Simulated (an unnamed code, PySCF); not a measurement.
# What different calculations give for CHF3 (SMILES FC(F)F)

**Molecular properties.** Dipole moment: 1.64 D (CAM-B3LYP/def2-TZVPD, PySCF) [1]. Dipole moment: 1.50 D (PBE/def2-TZVPD, PySCF) [2]. Dipole moment: 1.63 D (ωB97X/def2-TZVPD, PySCF) [2]. Highest occupied level: -13.00 eV (CAM-B3LYP/def2-TZVPD, PySCF) [1]. Highest occupied level: -9.55 eV (PBE/def2-TZVPD, PySCF) [2]. Highest occupied level: -13.98 eV (ωB97X/def2-TZVPD, PySCF) [2]. Mean static polarisability: 18.7 bohr³ (CAM-B3LYP/def2-TZVPD, PySCF) [1]. Mean static polarisability: 20.1 bohr³ (PBE/def2-TZVPD, PySCF) [2]. Mean static polarisability: 18.9 bohr³ (ωB97X/def2-TZVPD, PySCF) [2]. Orbital gap: 13.90 eV (CAM-B3LYP/def2-TZVPD, PySCF) [1]. Orbital gap: 9.46 eV (PBE/def2-TZVPD, PySCF) [2]. Orbital gap: 16.08 eV (ωB97X/def2-TZVPD, PySCF) [2]. Atomisation energy: 460.0 kcal/mol (CCSD(T)/CBS(cc-pVQZ,cc-pV5Z) + [CCSDT(Q) - CCSD(T)]/cc-pVDZ + core + X2C, the unnamed code) [3]. Atomisation energy De: 458.7 kcal/mol (CCSD(T)/CBS(cc-pVTZ,cc-pVQZ), the unnamed code) [4]. Dipole moment: 1.65 D (measured (NIST CCCBDB, as tabulated in the package chemicals)) [5].

[1] gas phase, geometry PBE0-D3(BJ)/def2-TZVP. [2] gas phase, geometry B3LYP-D3(BJ)/def2-TZVP. [3] electronic, to ground-state atoms. No spin-orbit coupling. [4] geometry B3LYP-D3(BJ)/def2-TZVP (unnamed code). Frozen core, no spin-orbit coupling. [5] gas phase.

Each value carries the errors of the level beside it; levels differ from row to row.
